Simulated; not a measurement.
# Si2 (disilicon): levels of theory compared

Aim: a comparison of 6 runs (U-r2SCAN0/3-21G, UBLYP/3-21G, UCAM-B3LYP/3-21G, RPA@PBE/3-21G, UCCSDT/3-21G, UCCSDT/6-31G) of Si2 (disilicon). 

The results are computed with an electronic-structure code.

65 further runs of the same task are left out: 32 that didn't finish, 33 set aside as unsound or not needed.

**1. Starting point**

The species is Si2 (2 atoms), meant as a triplet with charge 0. As SMILES, `[Si]=[Si]`. The Si2–Si1 distance was set to 2.718 Å, away from the relaxed value.

Bond lengths: Si1–Si2 2.718 Å.

**2. The energy at U-r2SCAN0/3-21G (run 1)**

molecule.yaml reads:

```yaml
crystal:
  periodic: [false, false, false]
  atoms:
    - {symbol: Si, position_ang: [0.000000, 0.000000, -0.543590]}
    - {symbol: Si, position_ang: [0.000000, 0.000000, 2.174210]}
basis:
  gaussian: {orbitals: 3-21G.json}
magnetization: {spin_polarized: true, initial_magnetization: 2}
hamiltonian: {xc: {name: r2SCAN0}}
accuracy: high
```

The basis set 3-21G is read from a file made from the Basis Set Exchange's data (not shown).

Started as:

```console
$ dft run molecule.yaml --threads 1 --pin off --max-ram 2610MiB --events-out events.jsonl --progress --plain --runs-dir runs
```

Output:

```text
Warning: RAYON_NUM_THREADS=1 ignored (pool sized by the plan → 1); use --threads N
Functional definition: r2SCAN0
  name "r2SCAN0"
  parameter a = 0.25
  parameter k0 = 0.174
  parameter k1 = 0.065
  parameter a1 = 4.9479
  exchange = (1 - a)*r2scan_x(k0 = k0, k1 = k1, a1 = a1) + a*exact_x
  correlation = r2scan_c
528 factors; integrals over basis functions are off by at most 3.1e-9 eV
mean field evaluation 1: about -15665.2346 eV, gradient 1.9e0 eV
mean field evaluation 2: about -15665.2772 eV, gradient 4.9e-1 eV
mean field evaluation 4: about -15665.2781 eV, gradient 1.3e-1 eV
mean field evaluation 8: about -15665.2784 eV, gradient 3.2e-3 eV
mean field evaluation 16: about -15665.2784 eV, gradient 1.6e-7 eV
mean field -15665.27836301 eV, -575.6883615336 hartree, gradient 3.8e-9 eV, S^2 2.002184; 3 other end points of the search recorded, 0 dependent functions left out
reference -15665.27836450 eV, -575.6883615882 hartree; 15, 13 occupied and 11, 13 virtual orbitals, 528 factors
Total energy: -15665.27836450 eV, -575.6883615882 hartree
```

Run time: 5.4 s. Hardware: 1 thread of Arm Neoverse V1, shared host; peak memory 0.19 GiB.

**3. The energy at UBLYP/3-21G (run 2)**

molecule.yaml reads:

```yaml
crystal:
  periodic: [false, false, false]
  atoms:
    - symbol: Si
      position_ang: [0.000000, 0.000000, -0.543590]
    - symbol: Si
      position_ang: [0.000000, 0.000000, 2.174210]
basis:
  gaussian:
    orbitals: 3-21G.json
magnetization:
  spin_polarized: true
  initial_magnetization: 2
hamiltonian:
  xc: {name: BLYP}
accuracy: high
```

The basis set 3-21G is read from a file made from the Basis Set Exchange's data (not shown).

Started as:

```console
$ dft run molecule.yaml --threads 1 --pin off --max-ram 2610MiB --events-out events.jsonl --progress --plain --runs-dir runs
```

Output:

```text
Warning: RAYON_NUM_THREADS=1 ignored (pool sized by the plan → 1); use --threads N
Functional definition: BLYP
  name "BLYP"
  parameter beta = 0.0042
  parameter a = 0.04918
  parameter b = 0.132
  parameter c = 0.2533
  parameter d = 0.349
  exchange = b88_x(beta = beta)
  correlation = lyp_c(a = a, b = b, c = c, d = d)
528 factors; integrals over basis functions are off by at most 3.1e-9 eV
mean field evaluation 1: about -15667.8592 eV, gradient 3.0e0 eV
mean field evaluation 2: about -15667.9460 eV, gradient 1.5e0 eV
mean field evaluation 4: about -15667.9658 eV, gradient 9.8e-2 eV
mean field evaluation 8: about -15667.9629 eV, gradient 3.2e-2 eV
mean field evaluation 16: about -15667.9629 eV, gradient 4.4e-8 eV
mean field evaluation 32: about -15667.5019 eV, gradient 4.5e-2 eV
mean field -15667.96286459 eV, -575.7870151470 hartree, gradient 3.1e-8 eV, S^2 2.000932; 5 other end points of the search recorded, 0 dependent functions left out
reference -15667.96290276 eV, -575.7870165497 hartree; 15, 13 occupied and 11, 13 virtual orbitals, 528 factors
Total energy: -15667.96290276 eV, -575.7870165497 hartree
```

Run time: 2.2 s. Hardware: 1 thread of Arm Neoverse V1, shared host; peak memory 0.11 GiB.

Runs 3 to 5 aren't shown in full; the table further down has their settings and results.

**4. The energy at UCCSDT/6-31G (run 6)**

input.yaml reads:

```yaml
crystal:
  periodic: [false, false, false]
  atoms:
    - {symbol: Si, position_ang: [0.000000, 0.000000, -0.543590]}
    - {symbol: Si, position_ang: [0.000000, 0.000000, 2.174210]}
basis:
  gaussian:
    orbitals: 6-31G
scf:
  omitted_lower_state_checks: [cluster_reference, increment]
magnetization:
  spin_polarized: true
  initial_magnetization: 2
correlation:
  method: ccsdt
  frozen_orbitals: {Si: 5}
accuracy: high
```

Started as:

```console
$ dft run input.yaml --threads 1 --pin off --max-ram 2610MiB --events-out events.jsonl --progress --plain --runs-dir runs
```

Output:

```text
Warning: RAYON_NUM_THREADS=1 ignored (pool sized by the plan → 1); use --threads N
[... 22 lines left out ...]
10 core orbitals not correlated: weight in the atoms' cores, before any rotation towards them, 1.000 or more for the frozen orbitals, at most 0.000 for the correlated occupied ones
[... 58 lines left out ...]
Total energy: -15721.72088525 eV, -577.7625859677 hartree
Checks for a lower state left out: cluster_reference, increment
```

It took 3.9 s on 1 thread of Arm Neoverse V1, shared host.

**5. Overview of the runs**

| run | level | frozen core orbitals | energy (Eh) | ⟨S²⟩ | wall time |
| --- | --- | --- | --- | --- | --- |
| 1 | U-r2SCAN0/3-21G | – | -575.688362 | 2.002 | 5.4 s |
| 2 | UBLYP/3-21G | – | -575.787017 | 2.001 | 2.2 s |
| 3 | UCAM-B3LYP/3-21G | – | -575.767026 | 2.001 | 2.4 s |
| 4 | RPA@PBE/3-21G | 10 | -574.860902 | 2.001 | 6.3 s |
| 5 | UCCSDT/3-21G | 10 | -574.796965 | 2.870 | 3.9 s |
| 6 | UCCSDT/6-31G | 10 | -577.762586 | 2.872 | 3.9 s |

**6. Outcome**

| quantity | value |
| --- | --- |
| run 6: total energy | -577.76259 Eh |
| run 6: correlation energy (10 core orbitals frozen) | -89.3 mEh |
| run 6: ⟨S²⟩ of the reference determinant | 2.872 |
| run 6: T1 diagnostic | 0.142 |

In words: Totals of different functionals can't be ranked against each other. Spin contamination of the reference: run 6 ⟨S²⟩ = 2.87, run 5 ⟨S²⟩ = 2.87. Where it is this large, the reference is a mixture of spin states, and values that rest on it are in doubt. All runs together took 24 s, the longest 6.3 s.
